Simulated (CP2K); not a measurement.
**Two attempts at doublet CH3F2N+**

Aim: energy and gradient of doublet CH3F2N+ at GFN2-xTB.

The calculation is run with CP2K 2026.2.

2 further runs of the same task are left out: 2 set aside as unsound or not needed.

## 1. The structure to begin with

The species is CH3F2N+ (7 atoms), meant as a doublet with charge +1. SMILES of the parent species: `NC(F)F`. The coordinates come from a GFN2-xTB relaxation. This is one conformer, not always the lowest. That shape belongs to the parent species and isn't relaxed for this state.

Bond lengths: N1–C2 1.413 Å, C2–F3 1.352 Å, C2–F4 1.352 Å, N1–H5 1.010 Å, N1–H6 1.010 Å, C2–H7 1.115 Å. Angles: N1–C2–F3 109.3°, N1–C2–F4 109.3°, F3–C2–F4 106.9°, N1–C2–H7 117.8°, F3–C2–H7 106.4°, F4–C2–H7 106.5°, C2–N1–H5 112.1°, C2–N1–H6 112.1°, H5–N1–H6 111.5°.

## 2. The input as first written

The input, molecule.xyz:

```xyz
7

N     -0.104870     0.824540    -0.355570
C      0.083450    -0.500470     0.098460
F      1.316340    -0.924470    -0.258580
F     -0.804980    -1.314280    -0.514280
H      0.571640     1.461330     0.040060
H     -1.049270     1.147090    -0.202490
H     -0.012320    -0.693730     1.192400
```

The input, job.inp:

```
&GLOBAL
    PROJECT job
    RUN_TYPE ENERGY_FORCE
    PRINT_LEVEL MEDIUM
&END GLOBAL
&FORCE_EVAL
    METHOD QUICKSTEP
    &DFT
        CHARGE 1
        # Quickstep
        &QS
            METHOD XTB
            EPS_DEFAULT 1.0E-10
            &XTB
                GFN_TYPE TBLITE
                &TBLITE
                    METHOD GFN2
                &END TBLITE
                CHECK_ATOMIC_CHARGES F
            &END XTB
        &END QS
        # cluster boundary conditions
        &POISSON
            PERIODIC NONE
            POISSON_SOLVER ANALYTIC
        &END POISSON
        # self-consistent field
        &SCF
            SCF_GUESS ATOMIC
            EPS_SCF 1.0E-06
            MAX_SCF 150
            ADDED_MOS 2
            &DIAGONALIZATION
                ALGORITHM STANDARD
            &END DIAGONALIZATION
            &MIXING
                METHOD DIRECT_P_MIXING
                ALPHA 0.4
            &END MIXING
        &END SCF
        # extra output
        &PRINT
            &MOMENTS
                PERIODIC F
                REFERENCE COM
                MAX_MOMENT 1
            &END MOMENTS
            &MO ON
                ENERGIES T
                OCCUPATION_NUMBERS T
                NDIGITS 6
                &EACH
                    QS_SCF 0
                &END EACH
                ADD_LAST NUMERIC
            &END MO
            &HIRSHFELD OFF
            &END HIRSHFELD
        &END PRINT
    &END DFT
    # atoms, cell and kinds
    &SUBSYS
        # vacuum box
        &CELL
            ABC 10.4 10.8 9.7
            PERIODIC NONE
        &END CELL
        &TOPOLOGY
            COORD_FILE_NAME molecule.xyz
            COORD_FILE_FORMAT XYZ
            &CENTER_COORDINATES
            &END CENTER_COORDINATES
        &END TOPOLOGY
    &END SUBSYS
    &PRINT
        &FORCES ON
        &END FORCES
    &END PRINT
&END FORCE_EVAL
```

On the command line:

```sh
OMP_NUM_THREADS=1 cp2k.psmp -i job.inp -o job.out
```

The program printed:

```text
CP2K| version string:                                       CP2K version 2026.2
[...]
 GLOBAL| Method name                                                        CP2K
[...]
 GLOBAL| Run type                                                   ENERGY_FORCE
[...]
                             - Atoms:                                          7
[...]
                             - Spherical basis functions:                     19
[...]
 Number of electrons:                                                         25
[...]
  *** SCF run converged in    15 steps ***
[...]
  Fermi energy:                                                -0.73131373607033
[...]
 TB_DIPOLE| Moment [Debye]         -1.29521885       4.78228394       3.18839384
 TB_DIPOLE| Derivative [a.u.]       0.00000000       0.00000000       0.00000000
[...]
 ENERGY| Total FORCE_EVAL ( QS ) energy [hartree]            -15.463283974379685
 FORCES| Atomic forces [hartree/bohr]
 FORCES|   Atom     x               y               z               |f|
 FORCES|      1 -2.10664059E-03 -1.54548151E-02  3.74708626E-02   4.05876186E-02
 FORCES|      2  9.20209530E-03 -8.16606563E-03 -6.32157681E-02   6.44018363E-02
 FORCES|      3 -1.01632839E-02 -1.05653383E-04  1.36909223E-02   1.70512420E-02
 FORCES|      4  6.32731257E-03  3.23461700E-03  1.54927087E-02   1.70446958E-02
 FORCES|      5  1.16908506E-02  1.20298532E-02 -5.53935648E-03   1.76657246E-02
 FORCES|      6 -1.34135450E-02  7.20163044E-03 -8.89900215E-03   1.76345941E-02
 FORCES|      7 -1.53678902E-03  1.26043347E-03  1.09996332E-02   1.11777611E-02
 FORCES| Sum    -1.92987987E-17  9.67108338E-17 -5.20417043E-17
 FORCES| Total atomic force                                       1.11506807E-16
[...]
```

Run time: 0.84 s. Hardware: 1 thread of Intel Xeon Platinum 8488C (Sapphire Rapids), shared host; peak memory 0.19 GiB.

## 3. What went wrong

The program ended normally, but the settings are unsound, so its numbers aren't properties of the molecule.

The fault: the electron count doesn't fit the spin or reference typed: an even count needs an odd multiplicity, an odd count an even one. 

## 4. The mended input

molecule.xyz is that of step 2.

The input, job.inp:

```
&GLOBAL
  PROJECT job
  RUN_TYPE ENERGY_FORCE
  PRINT_LEVEL MEDIUM
&END

&FORCE_EVAL
  METHOD QUICKSTEP
  &DFT
    CHARGE 1
    MULTIPLICITY 2
    UKS T
    # Quickstep
    &QS
      METHOD XTB
      EPS_DEFAULT 1.0E-10
      &XTB
        GFN_TYPE TBLITE
        &TBLITE
          METHOD GFN2
        &END
        CHECK_ATOMIC_CHARGES F
      &END
    &END
    &POISSON
      PERIODIC NONE
      POISSON_SOLVER ANALYTIC
    &END
    # SCF settings
    &SCF
      SCF_GUESS ATOMIC
      EPS_SCF 1.0E-06
      MAX_SCF 150
      ADDED_MOS 8
      &DIAGONALIZATION
        ALGORITHM STANDARD
      &END
      &MIXING
        METHOD DIRECT_P_MIXING
        ALPHA 0.4
      &END
      &SMEAR ON
        METHOD FERMI_DIRAC
        ELECTRONIC_TEMPERATURE [K] 300
      &END
    &END
    &PRINT
      &MOMENTS
        PERIODIC F
        REFERENCE COM
        MAX_MOMENT 1
      &END
      &MO ON
        ENERGIES T
        OCCUPATION_NUMBERS T
        NDIGITS 6
        &EACH
          QS_SCF 0
        &END
        ADD_LAST NUMERIC
      &END
      &HIRSHFELD OFF
      &END
    &END
  &END
  # structure
  &SUBSYS
    # vacuum box
    &CELL
      ABC 10.4 10.8 9.7
      PERIODIC NONE
    &END
    &TOPOLOGY
      COORD_FILE_NAME molecule.xyz
      COORD_FILE_FORMAT XYZ
      &CENTER_COORDINATES
      &END
    &END
  &END
  # extra output
  &PRINT
    &FORCES ON
    &END
  &END
&END
```

On the command line:

```sh
OMP_NUM_THREADS=1 cp2k.psmp -i job.inp -o job.out
```

The program printed:

```text
CP2K| version string:                                       CP2K version 2026.2
[...]
 GLOBAL| Method name                                                        CP2K
[...]
 GLOBAL| Run type                                                   ENERGY_FORCE
[...]
 *** WARNING in qs_environment.F:2191 :: More ADDED_MOs requested for beta ***
 *** spin than available.                                                  ***
[...]
                             - Atoms:                                          7
[...]
                             - Spherical basis functions:                     19
[...]
 Number of electrons:                                                         13
[...]
  *** SCF run converged in    15 steps ***
[...]
  Fermi energy:                                                -0.73226571720715
[...]
 TB_DIPOLE| Moment [Debye]         -1.32484244       4.96269547       3.15786254
 TB_DIPOLE| Derivative [a.u.]       0.00000000       0.00000000       0.00000000
[...]
 ENERGY| Total FORCE_EVAL ( QS ) energy [hartree]            -15.467975828210355
 FORCES| Atomic forces [hartree/bohr]
 FORCES|   Atom     x               y               z               |f|
 FORCES|      1 -2.20040491E-03 -1.53199292E-02  3.79271375E-02   4.09635175E-02
 FORCES|      2  9.82844166E-03 -1.10543195E-02 -6.37035863E-02   6.53983421E-02
 FORCES|      3 -1.10584131E-02  6.02705604E-04  1.35740825E-02   1.75187748E-02
 FORCES|      4  6.90507298E-03  4.20509129E-03  1.55366553E-02   1.75142937E-02
 FORCES|      5  1.24585135E-02  1.24809192E-02 -5.70672410E-03   1.85352260E-02
 FORCES|      6 -1.42220580E-02  7.34965194E-03 -9.27766701E-03   1.85029572E-02
 FORCES|      7 -1.71115209E-03  1.73588061E-03  1.16501021E-02   1.19023612E-02
 FORCES| Sum    -1.66533454E-16 -1.11889664E-16  1.56125113E-17
 FORCES| Total atomic force                                       2.01237270E-16
[...]
```

Run time: 0.9 s. Hardware: 1 thread of Intel Xeon Platinum 8488C (Sapphire Rapids), shared host; peak memory 0.19 GiB.

## 5. What came out

At GFN2-xTB:

| quantity | value |
| --- | --- |
| total energy | -15.46798 Eh |
| HOMO energy (highest over α and β) | -20.22 eV |
| LUMO energy (lowest over α and β) | -19.63 eV |
| largest force on an atom | 3.363 eV/Å |
